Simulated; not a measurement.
The molecule O₂, multiplicity 3 (the spin of the measured ground state).

D_e counts from the fitted minimum to each atom's lowest state at the same level, without counterpoise.

Frozen-core correlation.

Codes used: the program.

PBE/def2-TZVPP gives 144.05 kcal/mol for the bond energy D_e.

Q: Predict the shift from PBE, with its sign, for: r2SCAN/def2-TZVPP, B3LYP/def2-TZVPP, wB97M-V/def2-TZVPP, B2PLYP/def2-TZVPP, CCSD(T)/def2-QZVPP.

A: r2SCAN/def2-TZVPP -14.21; B3LYP/def2-TZVPP -20.29; wB97M-V/def2-TZVPP -20.86; B2PLYP/def2-TZVPP -21.68; CCSD(T)/def2-QZVPP -27.01 kcal/mol. 0 of 5 lie above PBE; the widest gap is to CCSD(T)/def2-QZVPP. Against measured D0 [from 0 K enthalpies of formation in NIST CCCBDB] plus the zero-point energy at CCSD(T)/CBS(aug-cc-pVTZ, aug-cc-pVQZ); spin–orbit terms not removed, 120.26 kcal/mol, PBE is off by 23.78 kcal/mol.
